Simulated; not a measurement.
A nudged elastic band was laid between two geometries of ClH3Si + H (6 atoms, charge 0, multiplicity 2).

All numbers below come from UKS BHLYP-D4/def2-mTZVP.

```yaml
movable_images: 5
climbing_image: yes
spring: 5.0 eV/Å²
optimiser: quadratic models (default)
start_path: through a guess of the saddle point
force_threshold: 0.03 eV/Å
iteration_limit: 60
end_points: relaxed
```

Image 0:

```xyz
6
Properties=species:S:1:pos:R:3
Cl 0.761 -1.756 -1.575
Si 0.141 -0.292 -0.257
H -1.308 -0.416 -0.078
H 0.478 1.018 -0.823
H -0.906 1.935 1.714
H 0.834 -0.489 1.019
```

Image 6:

```xyz
6
Properties=species:S:1:pos:R:3
Cl -0.806 -2.367 -1.771
Si 0.232 0.688 0.515
H -0.478 -1.362 -1.017
H 0.848 1.679 -0.380
H -0.986 1.205 1.157
H 1.190 0.157 1.496
```

(1) What changes between the two ends?

(2) What energy profile does the band end with?

(3) What is the geometry of the highest image?

(4) What are the harmonic wavenumbers there?

## Answers

(1) Bonds broken: Cl1–Si2, Si2–H3. Bonds formed: Cl1–H3, Si2–H5. ClH3Si + H becomes ClH + H3Si.

(2) It converged. The highest image is number 2 of 0 to 6, 74.2 kJ/mol above the first end and 54.3 kJ/mol above the last; the last end lies 19.9 kJ/mol above the first. A vibrational analysis at the climbing image gives one clearly imaginary mode, 498i cm⁻¹: a first-order saddle point.

| image | path coordinate (Å) | energy (kJ/mol) | Cl1–Si2 (Å) | Si2–H3 (Å) | Cl1–H3 (Å) |
| --- | --- | --- | --- | --- | --- |
| 0 | 0.00 | 0.0 | 2.06 | 1.47 | 2.88 |
| 1 | 0.81 | 10.9 | 2.07 | 1.47 | 2.79 |
| 2 | 1.62 | 74.2 | 2.28 | 1.58 | 2.23 |
| 3 | 2.34 | 31.0 | 3.01 | 1.50 | 2.20 |
| 4 | 3.06 | 25.2 | 3.36 | 1.50 | 2.04 |
| 5 | 3.78 | 24.8 | 3.49 | 2.21 | 1.33 |
| 6 | 4.50 | 19.9 | 3.95 | 2.66 | 1.30 |

(3) 
```xyz
6
Properties=species:S:1:pos:R:3
Cl 0.248 -1.580 -1.315
Si 0.128 0.186 0.126
H -1.289 -0.468 -0.138
H 0.680 1.186 -0.787
H -0.813 1.030 0.987
H 1.046 -0.355 1.127
```

(4) 498i, 262, 408, 595, 729, 921, 985, 1018, 1476, 1956, 2349, 2369 cm⁻¹.

Run time: 52 s on 2 threads of Intel(R) Xeon(R) Platinum 8488C (Sapphire Rapids), on a shared host, peak memory 0.15 GiB.
